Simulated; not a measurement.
# BClH3P: composite energy at a relaxed geometry in Python

Wanted for BClH3P: a composite energy at a relaxed geometry. SMILES: PBCl.

Computed with an electronic-structure code, driven from Python. The levels of theory stand in the script.

### 1 The system

Bond lengths: P1–B2 1.929 Å, B2–Cl3 1.843 Å, P1–H4 1.453 Å, P1–H5 1.453 Å, B2–H6 1.181 Å. Angles: P1–B2–Cl3 120.0°, P1–B2–H6 120.1°, Cl3–B2–H6 120.0°, B2–P1–H4 93.7°, B2–P1–H5 93.9°, H4–P1–H5 94.9°.

The script holds or builds the structure itself.

### 2 The code

Contents of composite_bclh3p.py:

```python
'''A composite energy for BClH3P: DFT geometry, MP2 basis limit, coupled-cluster correction.'''

import itertools

import dft as az
from ase import Atoms
from ase.data import atomic_numbers, covalent_radii
import numpy as np

atoms = Atoms(['P', 'B', 'Cl', 'H', 'H', 'H'], positions=[
    [-1.0134, -0.307, -0.606],
    [0.7656, 0.2177, -0.0774],
    [2.1381, -1.0112, -0.1198],
    [-1.2308, -1.1116, 0.5838],
    [-1.6342, 0.8889, -0.0629],
    [0.9747, 1.3232, 0.2823],
])
geometry = az.Crystal.molecule_from_ase(atoms)

calculation = (
    geometry.calculation()
    .basis(gaussian='def2-SVP')
    .functional('PBE0')
)
symbols = [site.symbol for site in geometry.cartesian_sites]
start = np.array([site.position_ang for site in geometry.cartesian_sites], dtype=float)
rep = calculation.relax(force_tolerance=0.01).run().report
end = np.array(rep['positions_ang'])
# pairs closer than 1.2 times the sum of covalent radii, before or after
radius = [covalent_radii[atomic_numbers[s]] for s in symbols]
span = lambda where, i, j: np.linalg.norm(where[i] - where[j])
bonded = [(i, j) for i, j in itertools.combinations(range(len(symbols)), 2) if min(span(start, i, j), span(end, i, j)) < 1.2 * (radius[i] + radius[j])]
print('pair        before    after (A)')
for i, j in bonded:
    print(f'{symbols[i]}{i}-{symbols[j]}{j}'.ljust(10), f'{span(start, i, j):8.4f} {span(end, i, j):8.4f}')

minimum = az.Crystal.molecule()
for symbol, place in zip(symbols, end):
    minimum = minimum.atom(symbol, place.tolist())
at_minimum = minimum.calculation()
# MP2 extrapolated to the basis limit, plus the small-basis difference CCSD(T) - MP2
level = lambda method, basis: at_minimum.basis(gaussian=basis).correlation(method).run().report
small, large, cluster = level('mp2', 'cc-pVDZ'), level('mp2', 'cc-pVTZ'), level('ccsd_t', 'cc-pVDZ')
corr = lambda each: (each['free_energy_ev'] - each['reference_energy_ev']) / 27.211386246
mp2_limit = (27 * corr(large) - 8 * corr(small)) / 19
pieces = {'HF / cc-pVTZ': large['reference_energy_ev'] / 27.211386246, 'MP2 correlation, DZ-TZ limit': mp2_limit, 'CCSD(T) - MP2 / cc-pVDZ': corr(cluster) - corr(small)}
for name, value in pieces.items():
    print(f'{name:32s} {value:14.6f} Ha')
print(f'{"sum":32s} {sum(pieces.values()):14.6f} Ha')
print('T1 diagnostic', round(cluster['correlation']['coupled_cluster']['t1_diagnostic'], 4))
```

### 3 The calls as engine input

The engine receives this input (first run):

```yaml
crystal:
  periodic: [false, false, false]
  atoms:
    - { symbol: P, position_ang: [-1.0134, -0.307, -0.606] }
    - { symbol: B, position_ang: [0.7656, 0.2177, -0.0774] }
    - { symbol: Cl, position_ang: [2.1381, -1.0112, -0.1198] }
    - { symbol: H, position_ang: [-1.2308, -1.1116, 0.5838] }
    - { symbol: H, position_ang: [-1.6342, 0.8889, -0.0629] }
    - { symbol: H, position_ang: [0.9747, 1.3232, 0.2823] }
basis:
  gaussian:
    orbitals: def2-SVP
hamiltonian:
  xc: pbe0
relax:
  f_tol: 0.01
```

### 4 The run

The run is started by

```console
$ python composite_bclh3p.py
```

Standard output:

```text
pair        before    after (A)
P0-B1        1.9286   1.8898
P0-H3        1.4527   1.4210
P0-H4        1.4528   1.4216
B1-Cl2       1.8428   1.7493
B1-H5        1.1812   1.2053
HF / cc-pVTZ                        -826.741043 Ha
MP2 correlation, DZ-TZ limit          -0.488531 Ha
CCSD(T) - MP2 / cc-pVDZ               -0.055337 Ha
sum                                 -827.284911 Ha
T1 diagnostic 0.0151
```

It took 21 s on 1 thread of Arm Neoverse V2, shared host; peak memory 0.29 GiB.

### 5 Path of the relaxation of run 0

Step by step:

| step | energy from step 1 (eV) | largest force component (eV/Å) |
| --- | --- | --- |
| 1 | 0.0000 | 1.8009 |
| 2 | -0.1247 | 0.6915 |
| 3 | -0.1812 | 0.6670 |
| 4 | -0.2045 | 0.5491 |
| 5 | -0.2223 | 0.2489 |
| 6 | -0.2173 | 0.3845 |
| 7 | -0.2337 | 0.0930 |
| 8 | -0.2185 | 0.3449 |
| 9 | -0.2355 | 0.0062 |
| 10 | -0.2355 | 0.0073 |

Step 1 is the start. Steps 6, 8 were tried and not accepted.

Before: Bond lengths: P1–B2 1.929 Å, B2–Cl3 1.843 Å, P1–H4 1.453 Å, P1–H5 1.453 Å, B2–H6 1.181 Å. Angles: P1–B2–Cl3 120.0°, P1–B2–H6 120.1°, Cl3–B2–H6 120.0°, B2–P1–H4 93.7°, B2–P1–H5 93.9°, H4–P1–H5 94.9°.

After: Bond lengths: P1–B2 1.890 Å, B2–Cl3 1.749 Å, P1–H4 1.421 Å, P1–H5 1.422 Å, B2–H6 1.205 Å. Angles: P1–B2–Cl3 121.5°, P1–B2–H6 120.4°, Cl3–B2–H6 117.7°, B2–P1–H4 101.1°, B2–P1–H5 99.2°, H4–P1–H5 98.8°.

Run 0 is this relaxation; the runs after it count from 1.

### 6 Run by run

From the records of these 3 runs:

| run | basis | method | energy (eV) | iterations in all | CPU time (s) |
| --- | --- | --- | --- | --- | --- |
| 1 | cc-pVDZ | mp2 | -22505.0912 | 12 | 0.45 |
| 2 | cc-pVTZ | mp2 | -22508.8838 | 14 | 1.5 |
| 3 | cc-pVDZ | ccsd_t | -22506.5971 | 18 | 1.2 |

### 7 Summary of results

| quantity | value |
| --- | --- |
| T1 diagnostic | 0.0151 |
| composite energy | -827.284911 Ha |
| runs compared | 3 |

What this shows: All 3 runs converged (12 to 18 cycles). A T1 diagnostic under about 0.02 supports a single-reference treatment, as here. Run 0: After 7 moves the largest shift is 0.384 Å, of atom 6 (H). Caveats:
- The sum leaves out core correlation, relativity, the Hartree-Fock basis error and zero-point energy; a DZ-TZ extrapolation is rough.
- Inner cores stay frozen, so this is valence correlation.
- For Al to Cl the sets with a tight d function, cc-pV(X+d)Z, are usual.
- An extrapolation from small basis sets is rough.
